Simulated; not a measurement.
Input file for the program: R-PBE/def2-TZVPPD on CH5N (SMILES CN) with ghost functions, monomers drawn apart or pushed together. Files ending in .json are basis or fitting sets from the Basis Set Exchange.

Input:
```yaml
crystal:
  periodic: [false, false, false]
  atoms:
    - {symbol: C, position_ang: [-0.61029748, 0.32487696, 4.32552253]}
    - {symbol: N, position_ang: [0.74334048, -0.23043718, 4.34095268]}
    - {symbol: H, position_ang: [-1.27508228, -0.36850823, 3.80827616]}
    - {symbol: H, position_ang: [-0.60793436, 1.25639902, 3.75766760]}
    - {symbol: H, position_ang: [-1.03868489, 0.53147532, 5.31512955]}
    - {symbol: H, position_ang: [0.76823121, -1.10601657, 4.84940071]}
    - {symbol: H, position_ang: [1.38654712, 0.40030252, 4.80385086]}
basis:
  gaussian:
    orbitals: def2-TZVPPD.json
    ghost_atoms:
      - {symbol: C, position_ang: [-0.64296997, 0.26062258, 0.06777138]}
      - {symbol: C, position_ang: [0.54211024, -0.19981771, 0.44388338]}
      - {symbol: H, position_ang: [-0.91349106, 0.36676118, -0.97638270]}
      - {symbol: H, position_ang: [-1.39484833, 0.55139523, 0.79203356]}
      - {symbol: H, position_ang: [0.81222434, -0.30576896, 1.48926575]}
      - {symbol: H, position_ang: [1.28679951, -0.48807694, -0.28979604]}
hamiltonian:
  xc: {name: PBE}
scf: {lower_state_search: off}
```

Program output:

```
WARN dft: RAYON_NUM_THREADS=1 ignored (pool sized by the plan → 1); use --threads N
Functional definition: PBE
these checks for a lower state are left out or cut short: stability, starts, cluster_reference, orbital_swaps, neighbouring_geometries, increment
integrals: 0.18 GiB planned
1168 factors; their error is unknown
mean field: 1.56 GiB planned
mean field evaluation 1: about -2595.8219 eV, gradient 6.9e1 eV
mean field evaluation 2: about -2562.9249 eV, gradient 1.3e2 eV
mean field evaluation 4: about -2605.7183 eV, gradient 1.2e1 eV
mean field evaluation 8: about -2606.0237 eV, gradient 2.0e-1 eV
mean field evaluation 16: about -2606.0026 eV, gradient 7.1e-5 eV
mean field -2606.00259371 eV, -95.7688289068 hartree, gradient 1.8e-6 eV, S^2 0.000000; 0 other end points of the search recorded, 0 dependent functions left out
reference -2606.00263741 eV, -95.7688305130 hartree; 9, 9 occupied and 292, 292 virtual orbitals, 1168 factors
Total energy: -2606.00263741 eV, -95.7688305130 hartree
Checks for a lower state left out: stability, starts, cluster_reference, orbital_swaps, neighbouring_geometries, increment
```

Self-consistency was reached.

Cost: about 2.1 core-seconds (a rough figure).
